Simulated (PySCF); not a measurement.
Molecule: `InChI=1S/Al.FH.H3N.2H/h;1H;1H3;;/q+1;;;;/p-1`.

Structure with atom numbers: `[NH3+:1][AlH2-:2][F:3]`. Hydrogens are named by the atom that carries them.

Spin–spin couplings on one PBE0-D3(BJ)/def2-SVP geometry, PySCF, gas phase, non-relativistic, equivalent pairs averaged; isotopes 27Al, 1H, 19F, 15N; functional B3LYP.

Q: How do the couplings (Hz) change with the basis set? Times are CPU seconds on shared hosts with different chips, so compare them loosely. Far from the basis limit: 6-31G*, pcJ-0, def2-TZVP, cc-pVTZ.

A: 
```
    basis set  functions  1J(Al2,H(Al2))  1J(Al2,F3)  1J(N1,H(N1))  2J(F3,H(Al2))  2J(H(Al2),H(Al2))  2J(H(N1),H(N1))  2J(N1,H(Al2))  core-s
       6-31G*         56           229.9      -159.4         -66.6           37.7               29.6            -12.7           -7.5     7.7
        pcJ-0         58           291.6      -520.3         -55.0           17.7               30.2            -11.8           -7.9     7.5
    def2-TZVP        129           232.4      -254.6         -63.7           40.7               28.0            -11.4           -9.1      18
        pcJ-1        135           303.5      -285.2         -69.1           44.8               33.7            -12.0           -9.8     9.3
      cc-pVTZ        164           223.3      -216.7         -57.8           38.1               27.5            -10.2           -8.5      24
aug-cc-pVTZ-J        260           306.8      -264.4         -69.8           48.1               35.6            -11.9          -10.0      49
        pcJ-2        276           309.2      -271.7         -69.1           47.4               35.0            -11.5           -9.9      54
```

The Fermi-contact term samples the wavefunction at the nucleus, which is why sets with added tight s functions (names with J) are made for couplings.

Hardware for the timed runs behind this: one thread of Arm Neoverse N1 (where recorded). Some machines were shared with other jobs.
